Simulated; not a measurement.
**Molecular dynamics of C3H7NS**

input.yaml

```yaml
crystal:
  periodic: [false, false, false]
  atoms:
    - { symbol: C, position_ang: [-1.442605, -0.29853, 0.504614] }
    - { symbol: "N", position_ang: [-0.433799, 0.75702, 0.509675] }
    - { symbol: C, position_ang: [0.783896, 0.716733, -0.066155] }
    - { symbol: C, position_ang: [1.229886, -0.547963, -0.746668] }
    - { symbol: S, position_ang: [1.835242, 2.06146, 0.140139] }
    - { symbol: H, position_ang: [-2.389677, 0.138897, 0.825673] }
    - { symbol: H, position_ang: [-1.566154, -0.708925, -0.520296] }
    - { symbol: H, position_ang: [-1.178661, -1.105686, 1.180262] }
    - { symbol: H, position_ang: [-0.598698, 1.596591, 1.050949] }
    - { symbol: H, position_ang: [2.305954, -0.472784, -0.9762] }
    - { symbol: H, position_ang: [0.693325, -0.671312, -1.673123] }
    - { symbol: H, position_ang: [1.059574, -1.438615, -0.114929] }
basis:
  gaussian: { orbitals: "6-31G" }
hamiltonian:
  xc: pbe0
  dispersion: d4
md:
  timestep: 3.0
  n_steps: 40
  ensemble: nvt_langevin
  temperature: 500.0
  initial_velocities: maxwell_boltzmann
  seed: 465226
  friction: 0.01
```

Launched with:

```bash
$ dft run input.yaml --threads 1 --pin off --max-ram 2048MiB --backend cpu --events-out ev --progress --plain --runs-dir out
```

It goes on from the last frame of an earlier run, with new velocities.

Output, in part (step lines, the closing report, with atoms numbered from 0):

```
md step     0: t =     0.00 fs  T =   458.3 K  F+E_penalty+E_count = -15539.05418571 eV  E_kin = 0.710930 eV  (24 SCF iters)
[... lines left out ...]
Total energy: -15491.99783532 eV, -569.3204195948 hartree
Atom 0 at    -0.848981    -0.353100    -1.290495 Å, force     0.782309     0.709033    -0.215650 eV/Å
Atom 1 at    -0.443436    -0.255620    -0.108794 Å, force     0.629797     0.638366    -1.313814 eV/Å
Atom 2 at     0.738822     0.919284     0.448906 Å, force    -0.204156     0.435854     0.330528 eV/Å
Atom 3 at     7.711863     4.651178     3.931917 Å, force    -0.001088    -0.000602    -0.000548 eV/Å
Atom 4 at     2.069203     1.857743     0.339417 Å, force    -0.994263    -1.147869    -0.458404 eV/Å
Atom 5 at    -0.505682     0.690653    -3.385759 Å, force    -0.220049    -0.659957     1.672830 eV/Å
Atom 6 at   -13.554148     8.807173     3.689441 Å, force     0.010700    -0.000640    -0.007402 eV/Å
Atom 7 at    -1.759548    -3.683327     0.822261 Å, force     0.013024     0.023320    -0.019600 eV/Å
Atom 8 at    -4.019129     8.227358    -2.972464 Å, force    -0.010183     0.000549     0.007596 eV/Å
Atom 9 at    10.125036    -6.933895    -7.754233 Å, force    -0.006033     0.001846     0.004557 eV/Å
Atom 10 at   -99.464456   -64.821228   -63.228124 Å, force     0.000062     0.000031     0.000048 eV/Å
Atom 11 at    11.353426   -11.884039    13.450489 Å, force    -0.000120     0.000069    -0.000141 eV/Å
Dipole moment:     2.033944     1.597423     1.109080 e Å
```

The steps, from the saved trajectory:

```tsv
time (fs)	T (K)	potential energy less start (eV)
0.0	458	0.000
3.0	294	0.449
6.0	274	0.514
9.0	289	1.062
12.0	451	1.305
15.0	471	1.281
18.0	677	0.366
21.0	1018	1.237
24.0	2352	3.315
27.0	1201	5.153
30.0	856	5.602
33.0	734	5.727
36.0	354	6.600
39.0	413	6.580
42.0	762	6.013
45.0	833	6.727
48.0	1646	8.134
51.0	737	9.625
54.0	873	9.137
57.0	1660	8.262
60.0	2662	6.233
63.0	83018	22.401
66.0	334873	15.201
69.0	317532	20.917
72.0	294384	26.159
75.0	280167	27.794
78.0	278759	27.112
81.0	261701	30.205
84.0	247342	36.118
87.0	230842	39.017
90.0	217562	41.130
93.0	207150	43.549
96.0	194276	44.296
99.0	181600	44.283
102.0	170640	43.707
105.0	161102	42.570
108.0	152323	41.780
111.0	142546	41.684
114.0	135306	46.692
117.0	135317	45.602
120.0	133719	47.056
```

The run went to its last step. The temperature shot up to 330000 K, far beyond the bath's, so the integration failed: the time step of 3 fs is too long for the fastest motions that this run met, and the later frames carry no physical meaning.

Parted: C1–H6 1.09 → 2.37 Å, C1–H7 1.11 → 16.44 Å, C1–H8 1.09 → 4.05 Å, N2–H9 1.01 → 9.64 Å, C3–C4 1.50 → 8.64 Å, C4–H10 1.10 → 16.63 Å. It ends as C + C2NS + H + H + H + H + H + H + H. Pairs count as bonded within 1.25 times the sum of covalent radii (0.12 Å more for H–H).

Last frame:

```xyz
12
Properties=species:S:1:pos:R:3
C -0.849 -0.353 -1.290
N -0.443 -0.256 -0.109
C 0.739 0.919 0.449
C 7.712 4.651 3.932
S 2.069 1.858 0.339
H -0.506 0.691 -3.386
H -13.554 8.807 3.689
H -1.760 -3.683 0.822
H -4.019 8.227 -2.973
H 10.125 -6.934 -7.754
H -99.465 -64.821 -63.228
H 11.353 -11.884 13.450
```

Run time: 4.8 min on 1 thread of Arm Neoverse V2, with other jobs on the host, peak memory 0.24 GiB.
